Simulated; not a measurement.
# A workflow on C3H9N (propylamine)

Aim: a series of 32 runs (HF/cc-pVDZ, CCSD/cc-pVDZ, RPA@PBE/cc-pVDZ, PBE0-DH/cc-pVDZ) of C3H9N. 

Program for the calculation: unnamed code.

1 further run of the same task is left out (set aside as unsound or not needed).

### Step 1. The structure to begin with

C3H9N has 13 atoms, charge 0, and is taken as a singlet. As SMILES, `CCCN`. The H13–N4 distance was set to 0.860 Å, away from the relaxed value.

Bond lengths: C1–C2 1.519 Å, C2–C3 1.526 Å, C3–N4 1.453 Å, C1–H5 1.092 Å, C1–H6 1.094 Å, C1–H7 1.093 Å, C2–H8 1.097 Å, C2–H9 1.096 Å, C3–H10 1.096 Å, C3–H11 1.095 Å, N4–H12 1.013 Å, N4–H13 0.860 Å. Some angles: C1–C2–C3 113.6°, C2–C3–N4 116.6°, C1–C2–H8 109.8°, C1–C2–H9 109.6°, C3–C2–H8 108.9°, C3–C2–H9 108.5°, C2–C1–H5 111.5°, C2–C1–H6 111.0°, C2–C1–H7 111.6°, C2–C3–H10 109.2°.

### Step 2. A single-point energy at HF/cc-pVDZ (run 1)

Input file in.yaml:

```yaml
crystal:
  periodic: [false, false, false]
  atoms:
    - {symbol: C, position_ang: [-1.467159, 0.342403, 0.533061]}
    - {symbol: C, position_ang: [-0.387559, -0.668097, 0.186361]}
    - {symbol: C, position_ang: [1.009841, -0.061697, 0.090961]}
    - {symbol: "N", position_ang: [1.214741, 0.943103, -0.938139]}
    - {symbol: H, position_ang: [-2.448259, -0.130897, 0.611461]}
    - {symbol: H, position_ang: [-1.256459, 0.829903, 1.489861]}
    - {symbol: H, position_ang: [-1.546159, 1.123803, -0.227639]}
    - {symbol: H, position_ang: [-0.628959, -1.156997, -0.765539]}
    - {symbol: H, position_ang: [-0.371859, -1.462097, 0.941961]}
    - {symbol: H, position_ang: [1.272441, 0.390903, 1.053961]}
    - {symbol: H, position_ang: [1.737541, -0.862497, -0.074639]}
    - {symbol: H, position_ang: [0.976941, 0.572003, -1.850439]}
    - {symbol: H, position_ang: [0.709100, 1.626300, -0.805800]}
basis:
  gaussian:
    orbitals: cc-pVDZ
hamiltonian:
  xc: hf
```

The run is started by

```console
dft run in.yaml --threads 1 --pin off --max-ram 2610MiB --events-out events.jsonl --progress --plain --runs-dir runs
```

The program printed:

```text
Warning: RAYON_NUM_THREADS=1 ignored (pool sized by the plan → 1); use --threads N
Functional definition: HF
  name "HF"
  exchange = exact_x
  correlation = 0
1497 factors; their error is unknown
mean field evaluation 1: about -4711.8576 eV, gradient 3.4e1 eV
mean field evaluation 2: about -4714.4706 eV, gradient 1.4e1 eV
mean field evaluation 4: about -4714.9214 eV, gradient 4.1e-1 eV
mean field evaluation 8: about -4714.9954 eV, gradient 2.8e-1 eV
mean field -4714.99558060 eV, -173.2728916481 hartree, gradient 1.4e-5 eV, S^2 0.000000; 0 other end points of the search recorded, 0 dependent functions left out
reference -4714.99558060 eV, -173.2728916481 hartree; 17, 17 occupied and 84, 84 virtual orbitals, 1497 factors
Total energy: -4714.99558060 eV, -173.2728916481 hartree
```

Wall time 0.91 s (1 thread of Intel Xeon Platinum 8375C at 2.90GHz (Ice Lake), shared host); peak memory 0.17 GiB.

### Step 3. The distorted shape: energy and forces at HF/cc-pVDZ (run 2)

Input file run.yaml:

```yaml
crystal:
  periodic: [false, false, false]
  atoms:
    - {symbol: C, position_ang: [-1.407672, 0.262027, 0.517492]}
    - {symbol: C, position_ang: [-0.328072, -0.748473, 0.170792]}
    - {symbol: C, position_ang: [1.069328, -0.142073, 0.075392]}
    - {symbol: "N", position_ang: [1.274228, 0.862727, -0.953708]}
    - {symbol: H, position_ang: [-2.388772, -0.211273, 0.595892]}
    - {symbol: H, position_ang: [-1.196972, 0.749527, 1.474292]}
    - {symbol: H, position_ang: [-1.486672, 1.043427, -0.243208]}
    - {symbol: H, position_ang: [-0.569472, -1.237373, -0.781108]}
    - {symbol: H, position_ang: [-0.312372, -1.542473, 0.926392]}
    - {symbol: H, position_ang: [1.331928, 0.310527, 1.038392]}
    - {symbol: H, position_ang: [1.797028, -0.942873, -0.090208]}
    - {symbol: H, position_ang: [1.036428, 0.491627, -1.866008]}
    - {symbol: H, position_ang: [0.709100, 1.626300, -0.805800]}
basis:
  gaussian:
    orbitals: cc-pVDZ
magnetization:
  spin_polarized: false
  initial_magnetization: 0
hamiltonian:
  xc: hf
output:
  forces: true
```

The run is started by

```console
dft run run.yaml --threads 1 --pin off --max-ram 2610MiB --events-out events.jsonl --progress --plain --runs-dir runs
```

The program printed, shortened:

```text
Warning: RAYON_NUM_THREADS=1 ignored (pool sized by the plan → 1); use --threads N
[... 2 set-up lines as earlier in the session ...]
[...]
914 factors; integrals over basis functions are off by at most 1.2e-3 eV
[...]
mean field -4715.65659141 eV, -173.2971833476 hartree, gradient 1.3e-5 eV, S^2 0.000000; 0 other end points of the search recorded, 0 dependent functions left out
[...]
reference -4715.65659141 eV, -173.2971833476 hartree; 17, 17 occupied and 84, 84 virtual orbitals, 914 factors
Total energy: -4715.65659141 eV, -173.2971833476 hartree
Atom 0 at    -1.407672     0.262027     0.517492 Å, force    -0.208317     0.144776     0.043975 eV/Å
Atom 1 at    -0.328072    -0.748473     0.170792 Å, force     0.059069    -0.184808    -0.068633 eV/Å
Atom 2 at     1.069328    -0.142073     0.075392 Å, force     0.255876    -0.019992     0.037809 eV/Å
Atom 3 at     1.274228     0.862727    -0.953708 Å, force     1.340615    -2.055454    -0.649919 eV/Å
Atom 4 at    -2.388772    -0.211273     0.595892 Å, force    -0.001264    -0.011464     0.005745 eV/Å
Atom 5 at    -1.196972     0.749527     1.474292 Å, force    -0.011143     0.000406    -0.003080 eV/Å
Atom 6 at    -1.486672     1.043427    -0.243208 Å, force    -0.006917    -0.010003     0.016283 eV/Å
Atom 7 at    -0.569472    -1.237373    -0.781108 Å, force    -0.021631     0.002401     0.016782 eV/Å
Atom 8 at    -0.312372    -1.542473     0.926392 Å, force    -0.004700     0.031108    -0.019594 eV/Å
Atom 9 at     1.331928     0.310527     1.038392 Å, force     0.000346    -0.018702    -0.042760 eV/Å
Atom 10 at     1.797028    -0.942873    -0.090208 Å, force    -0.045790     0.034676     0.018117 eV/Å
Atom 11 at     1.036428     0.491627    -1.866008 Å, force     0.068582     0.109232     0.294014 eV/Å
Atom 12 at     0.709100     1.626300    -0.805800 Å, force    -1.424727     1.977824     0.351263 eV/Å
Dipole moment:    -0.263173    -0.075021    -0.017965 e Å
```

Wall time 1.9 s (1 thread of Intel Xeon Platinum 8375C at 2.90GHz (Ice Lake), shared host); peak memory 0.17 GiB.

Run 3 isn't shown in full; the table further down has it.

### Step 4. The distorted shape: energy and forces at HF/cc-pVDZ (run 4)

Input file job.yaml:

```yaml
crystal:
  periodic: [false, false, false]
  atoms:
    - {symbol: C, position_ang: [-1.258896, 0.061007, 0.478554]}
    - {symbol: C, position_ang: [-0.179296, -0.949493, 0.131854]}
    - {symbol: C, position_ang: [1.218104, -0.343093, 0.036454]}
    - {symbol: "N", position_ang: [1.423004, 0.661707, -0.992646]}
    - {symbol: H, position_ang: [-2.239996, -0.412293, 0.556954]}
    - {symbol: H, position_ang: [-1.048196, 0.548507, 1.435354]}
    - {symbol: H, position_ang: [-1.337896, 0.842407, -0.282146]}
    - {symbol: H, position_ang: [-0.420696, -1.438393, -0.820046]}
    - {symbol: H, position_ang: [-0.163596, -1.743493, 0.887454]}
    - {symbol: H, position_ang: [1.480704, 0.109507, 0.999454]}
    - {symbol: H, position_ang: [1.945804, -1.143893, -0.129146]}
    - {symbol: H, position_ang: [1.185204, 0.290607, -1.904946]}
    - {symbol: H, position_ang: [0.709100, 1.626300, -0.805800]}
basis:
  gaussian:
    orbitals: cc-pVDZ
output: {forces: true}
hamiltonian:
  xc: hf
```

The run is started by

```console
dft run job.yaml --threads 1 --pin off --max-ram 2610MiB --events-out events.jsonl --progress --plain --runs-dir runs
```

The program printed, shortened:

```text
Warning: RAYON_NUM_THREADS=1 ignored (pool sized by the plan → 1); use --threads N
[... 2 set-up lines as earlier in the session ...]
[...]
917 factors; integrals over basis functions are off by at most 1.2e-3 eV
[...]
mean field -4714.98754419 eV, -173.2725963156 hartree, gradient 2.7e-5 eV, S^2 0.000000; 0 other end points of the search recorded, 0 dependent functions left out
[...]
reference -4714.98754419 eV, -173.2725963156 hartree; 17, 17 occupied and 84, 84 virtual orbitals, 917 factors
Total energy: -4714.98754419 eV, -173.2725963156 hartree
Atom 0 at    -1.258896     0.061007     0.478554 Å, force    -0.224240     0.152290     0.033551 eV/Å
Atom 1 at    -0.179296    -0.949493     0.131854 Å, force     0.052997    -0.204773    -0.055403 eV/Å
Atom 2 at     1.218104    -0.343093     0.036454 Å, force    -0.058973     0.196756     0.165845 eV/Å
Atom 3 at     1.423004     0.661707    -0.992646 Å, force    -2.627349     4.113901     0.656509 eV/Å
Atom 4 at    -2.239996    -0.412293     0.556954 Å, force     0.003362    -0.022229     0.011329 eV/Å
Atom 5 at    -1.048196     0.548507     1.435354 Å, force    -0.010279     0.000895     0.000999 eV/Å
Atom 6 at    -1.337896     0.842407    -0.282146 Å, force    -0.028614    -0.047172     0.043152 eV/Å
Atom 7 at    -0.420696    -1.438393    -0.820046 Å, force    -0.019879     0.003288     0.017241 eV/Å
Atom 8 at    -0.163596    -1.743493     0.887454 Å, force    -0.006931     0.027917    -0.017198 eV/Å
Atom 9 at     1.480704     0.109507     0.999454 Å, force     0.007499    -0.037143    -0.061490 eV/Å
Atom 10 at     1.945804    -1.143893    -0.129146 Å, force    -0.000268     0.052051    -0.081652 eV/Å
Atom 11 at     1.185204     0.290607    -1.904946 Å, force    -0.192129     0.282324     0.257660 eV/Å
Atom 12 at     0.709100     1.626300    -0.805800 Å, force     3.104805    -4.518105    -0.970545 eV/Å
Dipole moment:    -0.261081    -0.088111    -0.012744 e Å
```

It took 1.9 s on 1 thread of Intel Xeon Platinum 8375C at 2.90GHz (Ice Lake), shared host; peak memory 0.16 GiB.

Runs 5 to 31 aren't shown in full; the table further down has their settings and results.

### Step 5. The distorted shape: a single-point energy at PBE0-DH/cc-pVDZ (run 32)

Input file molecule.yaml:

```yaml
crystal:
  periodic: [false, false, false]
  atoms:
    - {symbol: C, position_ang: [-0.366589, -1.144635, 0.245015]}
    - {symbol: C, position_ang: [0.713011, -2.155135, -0.101685]}
    - {symbol: C, position_ang: [2.110411, -1.548735, -0.197085]}
    - {symbol: "N", position_ang: [2.315311, -0.543935, -1.226185]}
    - {symbol: H, position_ang: [-1.347689, -1.617935, 0.323415]}
    - {symbol: H, position_ang: [-0.155889, -0.657135, 1.201815]}
    - {symbol: H, position_ang: [-0.445589, -0.363235, -0.515685]}
    - {symbol: H, position_ang: [0.471611, -2.644035, -1.053585]}
    - {symbol: H, position_ang: [0.728711, -2.949135, 0.653915]}
    - {symbol: H, position_ang: [2.373011, -1.096135, 0.765915]}
    - {symbol: H, position_ang: [2.838111, -2.349535, -0.362685]}
    - {symbol: H, position_ang: [2.077511, -0.915035, -2.138485]}
    - {symbol: H, position_ang: [0.709100, 1.626300, -0.805800]}
basis:
  gaussian:
    orbitals: cc-pVDZ
hamiltonian:
  xc: {name: PBE0-DH}
```

The run is started by

```console
dft run molecule.yaml --threads 1 --pin off --max-ram 2610MiB --events-out events.jsonl --progress --plain --runs-dir runs
```

The program printed, shortened:

```text
Warning: RAYON_NUM_THREADS=1 ignored (pool sized by the plan → 1); use --threads N
Functional definition: PBE0-DH
  name "PBE0-DH"
[...]
919 factors; integrals over basis functions are off by at most 1.1e-3 eV
[...]
mean field -4732.92773827 eV, -173.9318862878 hartree, gradient 2.2e-6 eV, S^2 0.000000; 2 other end points of the search recorded, 0 dependent functions left out; unrestricted orbitals would lower it
4 core orbitals not correlated: weight in the atoms' cores, before any rotation towards them, 1.000 or more for the frozen orbitals, at most 0.000 for the correlated occupied ones
reference -4732.92775693 eV, -173.9318869736 hartree; 13, 13 occupied and 84, 84 virtual orbitals, 919 factors
second order -24.28036329 eV of doubles, -0.00000000 eV of singles
Total energy: -4735.96280234 eV, -174.0434228353 hartree
```

Run time: 8.4 s. Hardware: 1 thread of Intel Xeon Platinum 8375C at 2.90GHz (Ice Lake), shared host; peak memory 0.22 GiB.

### Step 6. Overview of the runs

| run | level | task | frozen core orbitals | bond length | energy (Eh) | wall time |
| --- | --- | --- | --- | --- | --- | --- |
| 1 | HF/cc-pVDZ | energy | – | 0.8602 | -173.272892 | 0.91 s |
| 2 | HF/cc-pVDZ | gradient | – | 0.9614 | -173.297183 | 1.9 s |
| 3 | HF/cc-pVDZ | energy | – | 1.0627 | -173.296361 | 0.83 s |
| 4 | HF/cc-pVDZ | gradient | – | 1.2145 | -173.272596 | 1.9 s |
| 5 | HF/cc-pVDZ | gradient | – | 1.4169 | -173.226582 | 2 s |
| 6 | HF/cc-pVDZ | energy | – | 1.7205 | -173.158758 | 1.1 s |
| 7 | HF/cc-pVDZ | gradient | – | 2.1253 | -173.088941 | 2.1 s |
| 8 | HF/cc-pVDZ | energy | – | 2.7325 | -173.023241 | 0.95 s |
| 9 | CCSD/cc-pVDZ | gradient | 4 | 0.8602 | -173.936699 | 20 s |
| 10 | CCSD/cc-pVDZ | energy | 4 | 0.9614 | -173.963848 | 6 s |
| 11 | CCSD/cc-pVDZ | gradient | 4 | 1.0627 | -173.965888 | 18 s |
| 12 | CCSD/cc-pVDZ | energy | 4 | 1.2145 | -173.946603 | 6 s |
| 13 | CCSD/cc-pVDZ | energy | 4 | 1.4169 | -173.907422 | 6.3 s |
| 14 | CCSD/cc-pVDZ | gradient | 4 | 1.7205 | -173.853216 | 22 s |
| 15 | CCSD/cc-pVDZ | energy | 4 | 2.1253 | -173.808721 | 8.7 s |
| 16 | CCSD/cc-pVDZ | energy | 4 | 2.7325 | -173.784862 | 27 s |
| 17 | RPA@PBE/cc-pVDZ | energy | 4 | 0.8602 | -174.253521 | 4.5 s |
| 18 | RPA@PBE/cc-pVDZ | energy | 4 | 0.9614 | -174.282024 | 4.2 s |
| 19 | RPA@PBE/cc-pVDZ | energy | 4 | 1.0627 | -174.285373 | 4.2 s |
| 20 | RPA@PBE/cc-pVDZ | energy | 4 | 1.2145 | -174.267984 | 4.2 s |
| 21 | RPA@PBE/cc-pVDZ | energy | 4 | 1.4169 | -174.231099 | 3.9 s |
| 22 | RPA@PBE/cc-pVDZ | energy | 4 | 1.7205 | -174.179055 | 5.1 s |
| 23 | RPA@PBE/cc-pVDZ | energy | 4 | 2.1253 | -174.133489 | 6.6 s |
| 24 | RPA@PBE/cc-pVDZ | energy | 4 | 2.7325 | -174.104472 | 9.6 s |
| 25 | PBE0-DH/cc-pVDZ | gradient | 4 | 0.8602 | -174.244673 | 9.9 s |
| 26 | PBE0-DH/cc-pVDZ | energy | 4 | 0.9614 | -174.270439 | 4.8 s |
| 27 | PBE0-DH/cc-pVDZ | gradient | 4 | 1.0627 | -174.271346 | 9.9 s |
| 28 | PBE0-DH/cc-pVDZ | energy | 4 | 1.2145 | -174.250539 | 4.8 s |
| 29 | PBE0-DH/cc-pVDZ | energy | 4 | 1.4169 | -174.208972 | 5.1 s |
| 30 | PBE0-DH/cc-pVDZ | energy | 4 | 1.7205 | -174.148694 | 4.8 s |
| 31 | PBE0-DH/cc-pVDZ | gradient | 4 | 2.1253 | -174.090349 | 12 s |
| 32 | PBE0-DH/cc-pVDZ | energy | 4 | 2.7325 | -174.043423 | 8.4 s |

### Step 7. What came out

| quantity | value |
| --- | --- |
| distorted shape, run 32: total energy | -174.04342 Eh |

In run 16 the T1 diagnostic is large, so a single reference may not serve. In runs 14, 15, 16, 23, 24, 30, 31, 32 the log says that unrestricted orbitals would lower the reference, so the values rest on an unstable closed-shell determinant (other closed-shell runs at this shape may share the fault). In runs 7, 8, 15, 16, 23, 24, 31, 32 a closed-shell determinant meets a far-stretched bond, which it describes badly. All runs together took 3.8 min, the longest 27 s.
